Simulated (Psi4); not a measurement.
# SiH3 (SMILES [SiH3]): UMP2/6-311G(d,p) (density fitting, density fitting for correlation, sweep point 6)

Aim: the vertical doublet–quartet gap of SiH3 at UMP2/6-311G** (density fitting, density fitting for correlation, sweep point 6), from 2 runs. 

The results are computed with Psi4 1.11.

## 1. The molecule

The species is SiH3 (4 atoms), meant as a doublet with charge 0. SMILES: `[SiH3]`. The shape is that of a PBE0-D4/def2-TZVP optimisation.

Bond lengths: Si1–H2 1.486 Å, Si1–H3 1.486 Å, Si1–H4 1.486 Å. Angles: H2–Si1–H3 111.2°, H2–Si1–H4 111.2°, H3–Si1–H4 111.2°.

## 2. A single-point energy at UMP2/6-311G(d,p) (density fitting, density fitting for correlation, sweep point 6)

Contents of calc.dat:

```
memory 1600 MB

molecule molecule1 {
  0 2
  Si     0.55516374    -0.05083363    -0.30997178
  H      1.05664036     1.25723479     2.12386319
  H     -0.42337424    -2.64873462     0.11362923
  H     -1.18842986     1.44233346    -1.92750175
  units au
  symmetry c1
}

set {
  basis 6-311G**
  reference uhf
  puream true
  scf_type df
  num_frozen_docc 5
  maxiter 100
}

e_tot, wfn = energy("mp2", return_wfn=True)
print_variables()
```

Launch:

```console
$ psi4 -i calc.dat -o calc.out -n 1
```

calc.out:

```text
[...]
  Running in c1 symmetry.
[...]
  Nuclear repulsion =   15.603296027937279
[...]
  Multiplicity = 2
[...]
  Nalpha       = 9
  Nbeta        = 8
[...]
    Number of basis functions: 44
[...]
   @DF-UHF iter   1:  -290.61071973164803   -5.12778e-01   4.09344e-03 DIIS/ADIIS
[...]
   @DF-UHF iter  12:  -290.63191487158440   -8.52651e-13   2.56381e-09 DIIS
[...]
   @S^2 Observed:                7.542896771E-01
[...]
    Orbital Energies [Eh]
    ---------------------
    Alpha Occupied:
       1A    -68.788378     2A     -6.135867     3A     -4.249735
       4A     -4.239430     5A     -4.239430     6A     -0.729297
       7A     -0.490986     8A     -0.490984     9A     -0.334501
    Alpha Virtual:
      10A      0.132264    11A      0.132265    12A      0.150308
      13A      0.250557    14A      0.261726    15A      0.261726
      16A      0.363131    17A      0.506365    18A      0.506367
      19A      0.603773    20A      0.736602    21A      0.736602
      22A      0.877868    23A      1.055696    24A      1.055698
      25A      1.323978    26A      1.346069    27A      1.346070
[...]
  @DF-UHF Final Energy:  -290.63191487158440
   => Energetics <=
    Nuclear Repulsion Energy =             15.6032960279372794
    One-Electron Energy =                -433.5178371534727830
    Two-Electron Energy =                 127.2826262539510793
    Total Energy =                       -290.6319148715843994
  UHF NO Occupations:
  HONO-2 :    7  A 1.9997399
  HONO-1 :    8  A 1.9983785
[...]
 Multipole Moments:
 ------------------------------------------------------------------------------------
     Multipole            Electronic (a.u.)      Nuclear  (a.u.)        Total (a.u.)
 ------------------------------------------------------------------------------------
 L = 1.  Multiply by 2.5417464519 to convert [e a0] to [Debye]
 Dipole X            :          1.1147552           -0.9933632            0.1213920
 Dipole Y            :         -0.1020749            0.0909574           -0.0111175
 Dipole Z            :         -0.6224323            0.5546458           -0.0677865
 Magnitude           :                                                    0.1394799
[...]
```

Wall time 1.3 s (1 thread of Intel Xeon 6975P-C (Granite Rapids), shared host); peak memory 0.19 GiB.

## 3. The quartet

Contents of h3si.inp:

```
memory 1.6 GB

molecule geom {
  0 4
  Si     0.55516374    -0.05083363    -0.30997178
  H      1.05664036     1.25723479     2.12386319
  H     -0.42337424    -2.64873462     0.11362923
  H     -1.18842986     1.44233346    -1.92750175
  units bohr
  symmetry c1
}

set {
  basis 6-311G**
  reference uhf
  puream true
  scf_type df
  num_frozen_docc 5
  maxiter 100
}

energy("mp2")
```

Launch:

```console
$ psi4 -i h3si.inp -o h3si.out -n 1
```

h3si.out:

```text
[...]
  Running in c1 symmetry.
[...]
  Nuclear repulsion =   15.603296027937279
[...]
  Multiplicity = 4
[...]
  Nalpha       = 10
  Nbeta        = 7
[...]
    Number of basis functions: 44
[...]
   @DF-UHF iter   1:  -290.26933052044672   -1.71389e-01   4.59582e-03 ADIIS/DIIS
[...]
   @DF-UHF iter  25:  -290.32026147384630   -1.76215e-12   7.33237e-09 DIIS
[...]
   @S^2 Observed:                3.755930963E+00
[...]
    Orbital Energies [Eh]
    ---------------------
    Alpha Occupied:
       1A    -68.814372     2A     -6.166204     3A     -4.279026
       4A     -4.274046     5A     -4.264084     6A     -0.851634
       7A     -0.636091     8A     -0.518135     9A     -0.374642
      10A     -0.143343
    Alpha Virtual:
      11A      0.103726    12A      0.115743    13A      0.210332
      14A      0.234002    15A      0.241404    16A      0.302406
      17A      0.438881    18A      0.476776    19A      0.560917
      20A      0.677450    21A      0.691571    22A      0.824353
      23A      0.957784    24A      1.025093    25A      1.294148
[...]
  @DF-UHF Final Energy:  -290.32026147384630
   => Energetics <=
    Nuclear Repulsion Energy =             15.6032960279372794
    One-Electron Energy =                -432.7061147630046207
    Two-Electron Energy =                 126.7825572612210863
    Total Energy =                       -290.3202614738462444
  UHF NO Occupations:
  HONO-2 :    8  A 1.0000000
  HONO-1 :    9  A 1.0000000
[...]
 Multipole Moments:
 ------------------------------------------------------------------------------------
     Multipole            Electronic (a.u.)      Nuclear  (a.u.)        Total (a.u.)
 ------------------------------------------------------------------------------------
 L = 1.  Multiply by 2.5417464519 to convert [e a0] to [Debye]
 Dipole X            :          1.1645653           -0.9933632            0.1712021
 Dipole Y            :          0.3303112            0.0909574            0.4212687
 Dipole Z            :          0.2255907            0.5546458            0.7802366
 Magnitude           :                                                    0.9030761
[...]
```

It took 1.8 s on 1 thread of Intel Xeon 6975P-C (Granite Rapids), shared host; peak memory 0.19 GiB.

## 4. Summary of results

Level: UMP2/6-311G** (density fitting, density fitting for correlation, sweep point 6), 5 core orbitals frozen.

```
                                                           quantity          value
                                              doublet: total energy  -290.72782 Eh
doublet: HOMO energy (Hartree–Fock orbitals) (highest over α and β)       -9.10 eV
 doublet: LUMO energy (Hartree–Fock orbitals) (lowest over α and β)        1.02 eV
               doublet: correlation energy (5 core orbitals frozen)      -95.9 mEh
                         doublet: ⟨S²⟩ of the reference determinant          0.754
                                              quartet: total energy  -290.40520 Eh
quartet: HOMO energy (Hartree–Fock orbitals) (highest over α and β)       -3.90 eV
 quartet: LUMO energy (Hartree–Fock orbitals) (lowest over α and β)       -3.13 eV
               quartet: correlation energy (5 core orbitals frozen)      -84.9 mEh
                         quartet: ⟨S²⟩ of the reference determinant          3.756
                   vertical energy of the quartet above the doublet       8.779 eV
```

**Reading.** At this shape the quartet lies 8.78 eV (202 kcal/mol) above the doublet.
